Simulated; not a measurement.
in.yaml

```yaml
crystal:
  periodic: [false, false, false]
  atoms:
    - {symbol: Ge, position_ang: [-0.004874, -0.088880, 1.012797]}
    - {symbol: P, position_ang: [-0.005708, 0.521288, -1.253158]}
    - {symbol: N, position_ang: [0.042256, -0.633807, -2.249421]}
    - {symbol: H, position_ang: [-0.060521, -0.806050, -3.222005]}
basis:
  gaussian: {orbitals: cc-pVDZ}
magnetization: {spin_polarized: true, initial_magnetization: 3}
correlation: {method: ccsdt_q, electrons: outside_noble_gas}
```

```sh
$ dft run in.yaml --threads 1 --pin off --events-out ev --progress --plain --max-ram 2393MiB
```

Output:

```
1243 factors; integrals over basis functions are off by at most 1.6e-7 eV
mean field evaluation 1: about -67237.1496 eV, gradient 2.1e1 eV
mean field evaluation 2: about -67237.1553 eV, gradient 2.1e1 eV
mean field evaluation 4: about -67239.8264 eV, gradient 2.8e0 eV
mean field evaluation 8: about -67240.0092 eV, gradient 2.9e-1 eV
mean field evaluation 16: about -67238.1758 eV, gradient 1.9e1 eV
mean field evaluation 32: about -67240.0236 eV, gradient 8.6e-3 eV
mean field evaluation 64: about -67239.9831 eV, gradient 5.9e-1 eV
mean field evaluation 96: about -67236.9321 eV, gradient 6.4e0 eV
mean field evaluation 128: about -67237.6524 eV, gradient 9.0e-1 eV
mean field evaluation 160: about -67237.0278 eV, gradient 1.1e-1 eV
mean field -67240.02362600 eV, -2471.0252913307 hartree, gradient 5.1e-6 eV, S^2 3.884531; 8 other end points of the search recorded, 0 dependent functions left out
determinant -67240.02362600 eV, -2471.0252913307 hartree, with singles and doubles -67249.63146879 eV, -2471.3783730405 hartree
determinant -67238.86543282 eV, -2470.9827285161 hartree, with singles and doubles -67248.09204232 eV, -2471.3218001612 hartree
determinant -67237.57453452 eV, -2470.9352888787 hartree, with singles and doubles -67247.29360831 eV, -2471.2924582526 hartree
determinant -67237.48323001 eV, -2470.9319334998 hartree, with singles and doubles -67246.06805492 eV, -2471.2474199961 hartree
20 core orbitals not correlated: weight in the atoms' cores, before any rotation towards them, 1.000 or more for the frozen orbitals, at most 0.000 for the correlated occupied ones
reference -67240.02362600 eV, -2471.0252913307 hartree; 9, 6 occupied and 35, 38 virtual orbitals, 1243 factors
second order -8.65922747 eV of doubles, -0.00000000 eV of singles
...
cycle  13  -10.09819553 eV  change   -1.4e-4 eV  update   1.1e-4
cycle  14  -10.09821884 eV  change   -2.3e-5 eV  update   5.5e-5
cycle  15  -10.09826453 eV  change   -4.6e-5 eV  update   2.7e-5
cycle  16  -10.09829000 eV  change   -2.5e-5 eV  update   1.7e-5
cycle  17  -10.09829001 eV  change   -1.1e-8 eV  update   1.1e-5
cycle  18  -10.09829719 eV  change   -7.2e-6 eV  update   6.8e-6
cycle  19  -10.09829865 eV  change   -1.5e-6 eV  update   4.0e-6
cycle  20  -10.09829924 eV  change   -5.9e-7 eV  update   2.6e-6
cycle  21  -10.09830234 eV  change   -3.1e-6 eV  update   1.8e-6
cycle  22  -10.09830380 eV  change   -1.5e-6 eV  update   8.7e-7
perturbative correction -0.05537318 eV, -0.0020349268 hartree
Total energy: -67250.17730299 eV, -2471.3984320774 hartree
```

Ran on 1 thread of Arm Neoverse V2, shared host: 3.5 min wall, 0.92 GiB peak host memory.
